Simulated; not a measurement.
**Molecular dynamics of H2LiO, charge +1**

Input file:

```yaml
crystal:
  periodic: [false, false, false]
  atoms:
    - { symbol: Li, position_ang: [-1.21939, 0.981614, -0.576736] }
    - { symbol: O, position_ang: [0.119133, -0.095768, 0.056223] }
    - { symbol: H, position_ang: [0.823242, 0.144, 0.681956] }
    - { symbol: H, position_ang: [0.277005, -1.029846, -0.161443] }
total_charge: 1
magnetization:
  spin_polarized: true
basis:
  gaussian: { orbitals: cc-pVDZ }
hamiltonian:
  xc: cam_b3lyp
md:
  timestep: 4.0
  n_steps: 40
  ensemble: nvt_langevin
  temperature: 700.0
  initial_velocities: maxwell_boltzmann
  seed: 286702
  friction: 0.005
```

Run as:

```bash
$ dft run input.yaml --threads 1 --pin off --max-ram 2048MiB --backend cpu --events-out ev --progress --plain --runs-dir out
```

It starts from a relaxed structure.

Output, in part (step lines, the closing report, with atoms numbered from 0):

```
md step     0: t =     0.00 fs  T =   525.0 K  F+E_penalty+E_count = -2278.39813779 eV  E_kin = 0.271446 eV  (23 SCF iters)
md step     1: t =     4.00 fs  T =  1067.9 K  F+E_penalty+E_count = -2277.95958693 eV  E_kin = 0.552156 eV  (25 SCF iters)
md step     2: t =     8.00 fs  T = 16954.6 K  F+E_penalty+E_count = -2272.96677714 eV  E_kin = 8.766213 eV  (44 SCF iters)
md step     3: t =    12.00 fs  T = 74010.7 K  F+E_penalty+E_count = -2270.21808623 eV  E_kin = 38.266497 eV  (134 SCF iters)
md step     4: t =    16.00 fs  T = 1491903.2 K  F+E_penalty+E_count = -2246.77890379 eV  E_kin = 771.373649 eV  (76 SCF iters)
md step     5: t =    20.00 fs  T = 5860047.6 K  F+E_penalty+E_count = -2254.82318429 eV  E_kin = 3029.878990 eV  (645 SCF iters)
md step     6: t =    24.00 fs  T = 5698140.0 K  F+E_penalty+E_count = -2266.35158412 eV  E_kin = 2946.166276 eV  (530 SCF iters)
md step     7: t =    28.00 fs  T = 5482551.0 K  F+E_penalty+E_count = -2266.13087654 eV  E_kin = 2834.698167 eV  (248 SCF iters)
md step     8: t =    32.00 fs  T = 5265730.9 K  F+E_penalty+E_count = -2266.10866294 eV  E_kin = 2722.593458 eV  (261 SCF iters)
md step     9: t =    36.00 fs  T = 5054204.2 K  F+E_penalty+E_count = -2266.10568115 eV  E_kin = 2613.225736 eV  (295 SCF iters)
md step    10: t =    40.00 fs  T = 4850052.8 K  F+E_penalty+E_count = -2266.10460432 eV  E_kin = 2507.671256 eV  (256 SCF iters)
md step    11: t =    44.00 fs  T = 4657711.6 K  F+E_penalty+E_count = -2266.10409706 eV  E_kin = 2408.223168 eV  (188 SCF iters)
md step    12: t =    48.00 fs  T = 4470758.8 K  F+E_penalty+E_count = -2266.10382569 eV  E_kin = 2311.561090 eV  (219 SCF iters)
md step    13: t =    52.00 fs  T = 4310388.2 K  F+E_penalty+E_count = -2266.10366697 eV  E_kin = 2228.643072 eV  (184 SCF iters)
md step    14: t =    56.00 fs  T = 4140427.9 K  F+E_penalty+E_count = -2266.10356821 eV  E_kin = 2140.766846 eV  (207 SCF iters)
md step    15: t =    60.00 fs  T = 3985199.8 K  F+E_penalty+E_count = -2266.10350350 eV  E_kin = 2060.507696 eV  (221 SCF iters)
md step    16: t =    64.00 fs  T = 3819488.5 K  F+E_penalty+E_count = -2266.10345908 eV  E_kin = 1974.828308 eV  (244 SCF iters)
md step    17: t =    68.00 fs  T = 3660014.8 K  F+E_penalty+E_count = -2266.10342739 eV  E_kin = 1892.374060 eV  (165 SCF iters)
md step    18: t =    72.00 fs  T = 3520316.2 K  F+E_penalty+E_count = -2266.10340408 eV  E_kin = 1820.144273 eV  (141 SCF iters)
md step    19: t =    76.00 fs  T = 3369642.5 K  F+E_penalty+E_count = -2266.10338654 eV  E_kin = 1742.239925 eV  (143 SCF iters)
md step    20: t =    80.00 fs  T = 3236086.2 K  F+E_penalty+E_count = -2266.10337309 eV  E_kin = 1673.185980 eV  (142 SCF iters)
md step    21: t =    84.00 fs  T = 3115090.8 K  F+E_penalty+E_count = -2266.10336257 eV  E_kin = 1610.626508 eV  (140 SCF iters)
md step    22: t =    88.00 fs  T = 2983032.0 K  F+E_penalty+E_count = -2266.10335419 eV  E_kin = 1542.346833 eV  (138 SCF iters)
md step    23: t =    92.00 fs  T = 2856359.7 K  F+E_penalty+E_count = -2266.10334741 eV  E_kin = 1476.852197 eV  (145 SCF iters)
md step    24: t =    96.00 fs  T = 2735576.0 K  F+E_penalty+E_count = -2266.10334185 eV  E_kin = 1414.402194 eV  (145 SCF iters)
md step    25: t =   100.00 fs  T = 2632144.9 K  F+E_penalty+E_count = -2266.10333725 eV  E_kin = 1360.924169 eV  (146 SCF iters)
md step    26: t =   104.00 fs  T = 2527921.7 K  F+E_penalty+E_count = -2266.10333340 eV  E_kin = 1307.036637 eV  (148 SCF iters)
md step    27: t =   108.00 fs  T = 2421205.6 K  F+E_penalty+E_count = -2266.10333014 eV  E_kin = 1251.860152 eV  (144 SCF iters)
md step    28: t =   112.00 fs  T = 2318956.5 K  F+E_penalty+E_count = -2266.10332736 eV  E_kin = 1198.993260 eV  (137 SCF iters)
md step    29: t =   116.00 fs  T = 2227932.1 K  F+E_penalty+E_count = -2266.10332497 eV  E_kin = 1151.930009 eV  (136 SCF iters)
md step    30: t =   120.00 fs  T = 2138255.1 K  F+E_penalty+E_count = -2266.10332290 eV  E_kin = 1105.563414 eV  (141 SCF iters)
md step    31: t =   124.00 fs  T = 2053837.9 K  F+E_penalty+E_count = -2266.10332112 eV  E_kin = 1061.916345 eV  (141 SCF iters)
md step    32: t =   128.00 fs  T = 1981065.1 K  F+E_penalty+E_count = -2266.10331957 eV  E_kin = 1024.289887 eV  (142 SCF iters)
md step    33: t =   132.00 fs  T = 1904482.5 K  F+E_penalty+E_count = -2266.10331820 eV  E_kin = 984.693634 eV  (136 SCF iters)
md step    34: t =   136.00 fs  T = 1831225.4 K  F+E_penalty+E_count = -2266.10331700 eV  E_kin = 946.816769 eV  (144 SCF iters)
md step    35: t =   140.00 fs  T = 1757943.5 K  F+E_penalty+E_count = -2266.10331592 eV  E_kin = 908.927088 eV  (141 SCF iters)
md step    36: t =   144.00 fs  T = 1693411.2 K  F+E_penalty+E_count = -2266.10331496 eV  E_kin = 875.561310 eV  (142 SCF iters)
md step    37: t =   148.00 fs  T = 1623407.3 K  F+E_penalty+E_count = -2266.10331410 eV  E_kin = 839.366528 eV  (143 SCF iters)
md step    38: t =   152.00 fs  T = 1559082.6 K  F+E_penalty+E_count = -2266.10331333 eV  E_kin = 806.108058 eV  (143 SCF iters)
md step    39: t =   156.00 fs  T = 1499086.8 K  F+E_penalty+E_count = -2266.10331263 eV  E_kin = 775.087857 eV  (149 SCF iters)
md step    40: t =   160.00 fs  T = 1441689.5 K  F+E_penalty+E_count = -2266.84880375 eV  E_kin = 745.411120 eV  (1147 SCF iters)
Total energy: -2266.84900933 eV, -83.3051645675 hartree
Atom 0 at    -8.664271     3.689685    20.725077 Å, force    -0.000000     0.000000    -0.000000 eV/Å
Atom 1 at   -20.667713    30.310352   -40.189444 Å, force     0.000000    -0.000000     0.000000 eV/Å
Atom 2 at    50.871690    30.081772    71.226456 Å, force    -0.000000     0.000000    -0.000000 eV/Å
Atom 3 at   340.622008  -544.261309   411.735859 Å, force     0.000000    -0.000000    -0.000000 eV/Å
Dipole moment:   -24.061129    23.737988     3.523358 e Å
```

The run went to its last step. The temperature shot up to 5.9e+06 K, far beyond the bath's, so the integration failed: the time step of 4 fs is too long for the fastest motions that this run met, and the later frames carry no physical meaning.

Parted: Li1–O2 1.83 → 67.55 Å, O2–H3 0.97 → 132.41 Å, O2–H4 0.97 → 815.41 Å. It ends as H + H + Li + O (total charge +1). Pairs count as bonded within 1.25 times the sum of covalent radii (0.12 Å more for H–H).

Last frame:

```xyz
4
Properties=species:S:1:pos:R:3
Li -8.664 3.690 20.725
O -20.668 30.310 -40.189
H 50.872 30.082 71.227
H 340.622 -544.261 411.736
```

Run time: 3.2 min on 1 thread of Intel(R) Xeon(R) Platinum 8375C CPU @ 2.90GHz (Ice Lake), with other jobs on the host, peak memory 0.13 GiB.
